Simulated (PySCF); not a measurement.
Donors bound to In(F)3. Gas-phase values, no solvent. One relaxed conformer stands for each flexible species; it need not be the lowest. Strings in code marks are SMILES.

The numbers are results of PBE-D3(BJ)/def2-TZVP // PBE0-D4/def2-SVP (PySCF), not measurements. 

```json
[
 {"species": "free base H2O (`O`)", "HOMO (eV)": "-6.98", "LUMO (eV)": "-0.05"},
 {"species": "adduct with O(CH3)2 ([In(F)3(O(CH3)2)])", "HOMO (eV)": "-7.79", "LUMO (eV)": "-3.06"},
 {"species": "free base O(CH3)2 (`COC`)", "HOMO (eV)": "-5.85", "LUMO (eV)": "–"},
 {"species": "adduct with pyridine ([In(F)3(pyridine)])", "HOMO (eV)": "-7.78", "LUMO (eV)": "-3.33"},
 {"species": "free base pyridine", "HOMO (eV)": "-5.83", "LUMO (eV)": "…"},
 {"species": "adduct with CH3CN ([In(F)3(CH3CN)])", "HOMO (eV)": "-7.83", "LUMO (eV)": "-2.49"},
 {"species": "free base CH3CN (`CC#N`)", "HOMO (eV)": "-8.07", "LUMO (eV)": "…"},
 {"species": "free base CH3OH (`CO`)", "HOMO (eV)": "…", "LUMO (eV)": "–"}
]
```

**Question.** Fill in the missing entries.

**Answer.** 
- free base pyridine, LUMO (eV): -1.78
- free base CH3CN (`CC#N`), LUMO (eV): -0.27
- free base CH3OH (`CO`), HOMO (eV): -6.17
